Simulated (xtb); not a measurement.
C₄H₉, charge -1, triplet, geometry from GFN2-xTB of the parent state (a higher spin typed on purpose: for a closed-shell molecule this is an excited state); xtb with GFN2-xTB.

Input for xtb:
```
$ xtb mol.xyz --gfn 2 --chrg -1 --uhf 2 --json

# file mol.xyz
13

C      0.00360706     0.07275878     0.35852744
H      0.01413019    -0.02455558     1.49184561
C      0.00197210     1.48905250    -0.21294948
H     -0.87836911     2.02265113     0.26479170
H      0.89409793     2.01789160     0.24792523
C      1.24251803    -0.68650164    -0.13018073
H      1.27251834    -0.67330054    -1.21910898
H      2.14853428    -0.20354655     0.23586489
H      1.24765967    -1.73021109     0.20964392
C     -1.24843893    -0.67981278    -0.10647724
H     -1.29908454    -0.66639513    -1.19463808
H     -1.25271749    -1.72349693     0.23343705
H     -2.14471882    -0.19201806     0.27671870
```

Output, abridged:

```
   ID    Z sym.   atoms
    1    6 C      1, 3, 6, 10
    2    1 H      2, 4, 5, 7-9, 11-13

           -------------------------------------------------
          |                Calculation Setup                |
           -------------------------------------------------

           -------------------------------------------------
          |                 G F N 2 - x T B                 |
           -------------------------------------------------

          ...................................................
          :                      SETUP                      :
          :.................................................:
          :  # basis functions                  25          :
          :  # atomic orbitals                  25          :
          :  # shells                           17          :
          :  # electrons                        26          :
          :  max. iterations                   250          :
          :  Hamiltonian                  GFN2-xTB          :
          :  restarted?                      false          :
          :  GBSA solvation                  false          :
          :  PC potential                    false          :
          :  electronic temp.          300.0000000     K    :
          :  accuracy                    1.0000000          :
          :  -> integral cutoff          0.2500000E+02      :
          :  -> integral neglect         0.1000000E-07      :
          :  -> SCF convergence          0.1000000E-05 Eh   :
          :  -> wf. convergence          0.1000000E-03 e    :
          :  Broyden damping             0.4000000          :
          :  net charge                         -1          :
          :  unpaired electrons                  2          :
          ...................................................

 iter      E             dE          RMSdq      gap      omega  full diag
   1    -12.9574117 -0.129574E+02  0.381E+00    0.35       0.0  T
   2    -13.0310412 -0.736295E-01  0.171E+00    0.14       1.0  T
   3    -13.0325321 -0.149085E-02  0.896E-01    0.15       1.0  T
   4    -13.0324434  0.887017E-04  0.363E-01    0.15       1.0  T
   5    -13.0330198 -0.576394E-03  0.851E-02    0.16       1.0  T
   6    -13.0330193  0.465732E-06  0.276E-02    0.16       1.0  T
   7    -13.0330215 -0.216045E-05  0.153E-02    0.16       1.8  T
   8    -13.0330234 -0.194896E-05  0.454E-03    0.16       6.1  T
   9    -13.0330235 -0.348144E-07  0.133E-03    0.16      20.9  T
  10    -13.0330235  0.129012E-08  0.406E-04    0.16      68.3  T
  11    -13.0330235 -0.230132E-08  0.471E-05    0.16     588.7  T

   *** convergence criteria satisfied after 11 iterations ***

 transition dipole moment (au) for excitation:          13          14
     X       Y       Z
   0.0016  -0.4405   0.2896  total (au/Debye):    0.527   1.340
 dE (eV)             :   11.102
 oscillator strength :  0.10690E+00

         :::::::::::::::::::::::::::::::::::::::::::::::::::::
         ::                     SUMMARY                     ::
         :::::::::::::::::::::::::::::::::::::::::::::::::::::
         :: total energy             -12.857830993081 Eh    ::
         :: gradient norm              0.328612978486 Eh/a0 ::
         :: HOMO-LUMO gap              0.160112713922 eV    ::
         ::.................................................::
         :: SCC energy               -13.033017086573 Eh    ::
         :: -> isotropic ES            0.109684799838 Eh    ::
         :: -> anisotropic ES          0.012145590943 Eh    ::
         :: -> anisotropic XC          0.004730056607 Eh    ::
         :: -> dispersion             -0.008339772982 Eh    ::
         :: repulsion energy           0.175186093492 Eh    ::
         :: add. restraining           0.000000000000 Eh    ::
         :: total charge              -1.000000000004 e     ::
         :::::::::::::::::::::::::::::::::::::::::::::::::::::

           -------------------------------------------------
          |                Property Printout                |
           -------------------------------------------------

    * Orbital Energies and Occupations

         #    Occupation            Energy/Eh            Energy/eV
      -------------------------------------------------------------
         1        2.0000           -0.4025766             -10.9547
         2        2.0000           -0.3845465             -10.4640
         3        2.0000           -0.3628024              -9.8724
         4        2.0000           -0.3280297              -8.9261
         5        2.0000           -0.3012910              -8.1985
         6        2.0000           -0.2864563              -7.7949
         7        2.0000           -0.2812678              -7.6537
         8        2.0000           -0.2680181              -7.2931
         9        2.0000           -0.2428142              -6.6073
        10        2.0000           -0.2252255              -6.1287
        11        2.0000           -0.2128937              -5.7931
        12        2.0000           -0.2102274              -5.7206
        13        1.0000           -0.1188949              -3.2353
        14        0.9568            0.2891031               7.8669 (HOMO)
        15        0.0432            0.2949871               8.0270 (LUMO)
        16                          0.3170934               8.6286
        17                          0.3399366               9.2501
        18                          0.3506819               9.5425
        19                          0.3771506              10.2628
        20                          0.3779113              10.2835
        21                          0.3981822              10.8351
        22                          0.4149628              11.2917
        23                          0.4430330              12.0555
        24                          0.4540215              12.3546
        25                          0.4896332              13.3236
      -------------------------------------------------------------
                  HL-Gap            0.0058840 Eh            0.1601 eV
             Fermi-level            0.0637420 Eh            1.7345 eV

     #   Z          covCN         q      C6AA      α(0)
     1   6 C        3.839    -0.026    21.002     6.520
     2   1 H        0.916    -0.142     7.299     4.226
     3   6 C        2.815    -0.128    31.243     9.158
     4   1 H        0.916    -0.112     6.008     3.834
     5   1 H        0.916    -0.112     6.008     3.834
     6   6 C        3.755    -0.080    22.085     6.701
     7   1 H        0.925    -0.038     3.817     3.055
     8   1 H        0.925    -0.069     4.588     3.350
     9   1 H        0.924    -0.053     4.162     3.191
    10   6 C        3.755    -0.080    22.085     6.701
    11   1 H        0.925    -0.038     3.817     3.055
    12   1 H        0.924    -0.053     4.162     3.191
    13   1 H        0.925    -0.069     4.588     3.350

 Mol. C6AA /au·bohr⁶  :       1551.441282
 Mol. C8AA /au·bohr⁸  :      30305.398962
 Mol. α(0) /au        :         60.163461

Wiberg/Mayer (AO) data.
largest (>0.10) Wiberg bond orders for each atom

 ---------------------------------------------------------------------------
     #   Z sym  total        # sym  WBO       # sym  WBO       # sym  WBO
 ---------------------------------------------------------------------------
     1   6 C    3.883 --     3 C    1.129     6 C    0.967    10 C    0.967
                             2 H    0.711
     2   1 H    0.929 --     1 C    0.711
     3   6 C    3.080 --     1 C    1.129     4 H    0.861     5 H    0.861
     4   1 H    0.963 --     3 C    0.861
     5   1 H    0.963 --     3 C    0.861
     6   6 C    3.944 --     7 H    0.984     1 C    0.967     9 H    0.958
                             8 H    0.908
     7   1 H    0.998 --     6 C    0.984
     8   1 H    0.988 --     6 C    0.908
     9   1 H    0.994 --     6 C    0.958
    10   6 C    3.944 --    11 H    0.984     1 C    0.967    12 H    0.958
                            13 H    0.908
    11   1 H    0.998 --    10 C    0.984
    12   1 H    0.994 --    10 C    0.958
    13   1 H    0.988 --    10 C    0.908
 ---------------------------------------------------------------------------

Topologies differ in total number of bonds
Writing topology from bond orders to xtbtopo.mol

molecular dipole:
                 x           y           z       tot (Debye)
 q only:       -0.005      -0.512      -0.375
   full:       -0.005      -0.725      -0.352       2.049
molecular quadrupole (traceless):
                xx          xy          yy          xz          yz          zz
 q only:       -1.085      -0.009      -2.564       0.044      -0.528       3.649
  q+dip:       -1.727       0.000      -2.426       0.057       0.225       4.153
   full:       -1.111      -0.002      -2.798       0.048       0.255       3.909

           -------------------------------------------------
          | TOTAL ENERGY              -12.857830993081 Eh   |
          | GRADIENT NORM               0.328612978486 Eh/α |
          | HOMO-LUMO GAP               0.160112713922 eV   |
           -------------------------------------------------

normal termination of xtb
```
